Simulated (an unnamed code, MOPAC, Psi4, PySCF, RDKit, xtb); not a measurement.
Pair of molecules: CH2O (SMILES C=O) (first 4 atoms) with CH2O (SMILES C=O); geometry from B3LYP-D3(BJ)/def2-TZVP, rigid monomers moved along the line of their centres of mass till C1···O6 is 2.41 Å.
(charge 0, multiplicity 1):
```json
[
 {"atom": "C", "x (Å)": "0.4344", "y (Å)": "-0.1544", "z (Å)": "-0.1398"},
 {"atom": "O", "x (Å)": "-0.1445", "y (Å)": "0.8975", "z (Å)": "-0.2220"},
 {"atom": "H", "x (Å)": "-0.1003", "y (Å)": "-1.1209", "z (Å)": "-0.1396"},
 {"atom": "H", "x (Å)": "1.5356", "y (Å)": "-0.2159", "z (Å)": "-0.0809"},
 {"atom": "C", "x (Å)": "-0.0804", "y (Å)": "0.6118", "z (Å)": "2.5951"},
 {"atom": "O", "x (Å)": "0.4862", "y (Å)": "-0.3949", "z (Å)": "2.2607"},
 {"atom": "H", "x (Å)": "-0.2445", "y (Å)": "0.8511", "z (Å)": "3.6614"},
 {"atom": "H", "x (Å)": "-0.4586", "y (Å)": "1.3356", "z (Å)": "1.8516"}
]
```

```csv
level,interaction energy (kJ/mol),"minus MP2/CBS(aug-cc-pVDZ, aug-cc-pVTZ) + ΔCCSD(T)/aug-cc-pVDZ"
MMFF94,15.0,27.8
UFF,80.6,93.4
GFN-FF,-7.8,5.0
AM1,-1.5,11.3
PM6,-16.2,-3.4
PM7,-14.7,-2.0
GFN1-xTB,-26.1,-13.3
GFN2-xTB,-21.5,-8.7
HF/STO-3G (no counterpoise),10.5,23.3
HF/3-21G (no counterpoise),-17.8,-5.0
HF/6-31G*,4.0,16.8
HF/6-31G* (no counterpoise),-3.5,9.3
HF/aug-cc-pVDZ,3.2,16.0
HF/aug-cc-pVTZ,3.3,16.0
PBE/def2-TZVPPD,-13.9,-1.1
PBE-D3(BJ)/def2-TZVPPD,-19.3,-6.5
PBE-D4/def2-TZVPPD,-19.1,-6.3
BP86/6-31G* (no counterpoise),-15.0,-2.2
r2SCAN/def2-TZVPPD,-19.6,-6.8
r2SCAN-D3(BJ)/def2-TZVPPD,-21.2,-8.4
r2SCAN-D4/def2-TZVPPD,-21.0,-8.2
B3LYP/3-21G (no counterpoise),-31.4,-18.6
B3LYP/6-31G* (no counterpoise),-13.8,-1.0
B3LYP/6-311+G** (no counterpoise),-7.5,5.2
B3LYP/def2-TZVPPD,-6.7,6.1
B3LYP-D3(BJ)/def2-TZVPPD,-15.5,-2.7
B3LYP-D4/def2-TZVPPD,-14.8,-2.1
PBE0/def2-TZVPPD,-12.1,0.7
PBE0-D3(BJ)/def2-TZVPPD,-16.7,-3.9
PBE0-D4/def2-TZVPPD,-16.5,-3.7
M06-2X/6-31G* (no counterpoise),-23.0,-10.2
wB97X-V/def2-TZVPPD,-13.8,-1.0
MP2/6-31G* (no counterpoise),-13.4,-0.6
MP2/aug-cc-pVDZ,-7.7,5.1
"MP2/CBS(aug-cc-pVDZ, aug-cc-pVTZ)",-13.9,-1.1
SCS-MP2/aug-cc-pVDZ,-2.0,10.8
SCS-MP2/aug-cc-pVTZ,-5.9,6.9
CCSD/aug-cc-pVDZ,-3.7,9.1
"MP2/CBS(aug-cc-pVDZ, aug-cc-pVTZ) + ΔCCSD(T)/aug-cc-pVDZ",-12.8,0.0
SAPT0/jun-cc-pV(D+d)Z,-15.3,-2.5
```

 The comparison column counts from a level with limits of its own.

The rows run from -31.4 (B3LYP/3-21G (no counterpoise)) to 80.6 kJ/mol (UFF). The dispersion term adds -5.3 in PBE-D3(BJ), -5.2 in PBE-D4, -1.6 in r2SCAN-D3(BJ). The 5 functionals in def2-TZVPPD without D3 or D4 span 13.0, from r2SCAN to B3LYP.

Interaction energies are E(AB) − E(A) − E(B) at the monomers' geometry in the complex; basis-set methods are counterpoise corrected. Rows marked so take none. RDKit's UFF carries no charges.

Cores are frozen in the correlated methods. CBS(a, b) extrapolates the correlation energy as X⁻³ and adds the Hartree–Fock energy of set b. Rows in 3-21G, 6-311+G**, 6-31G*, STO-3G carry no dispersion term and start afresh at each structure (6-31G* with six Cartesian d functions). MP2/6-31G* freezes PySCF's default core. The state reached by AM1, PM6, PM7 isn't checked; PM7 holds dispersion and hydrogen-bond terms.

The values were computed with the unnamed code; MOPAC for AM1, PM6, PM7 (differences of heats of formation); Psi4 for SAPT; PySCF for 3-21G rows, 6-311+G** rows, 6-31G* rows, STO-3G rows, the dispersion terms; RDKit for the force fields; xtb for the GFN methods.
